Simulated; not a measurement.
# How the smallest direct gap on the k points sampled of CaCl2 (Pnnm, No. 58) moves with the method

No measured value is used here.

```
level (code)           value (eV)
---------------------  ----------
LDA                 5.11
BLYP          (withheld)
PBEsol              5.29
r²SCAN              5.97
HSE06               6.97
PBE0          (withheld)
r²SCAN0             8.07
Hartree–Fock       14.07
G0W0@PBEsol   (withheld)
```

Some entries are withheld; supply them.


- BLYP, value (eV): 5.35
- PBE0, value (eV): 7.71
- G0W0@PBEsol, value (eV): 8.28 ± 0.005

Computed values are for a static lattice.  A ± on a computed value is a rough bar: the spread of its extrapolation, a floor set from checks against published values, or a statistical error. Values are at the measured cell. Cutoffs and k meshes differ between the levels. The program's density-functional and Hartree–Fock values are scalar-relativistic unless marked +SOC, with PAW data made under PBE.
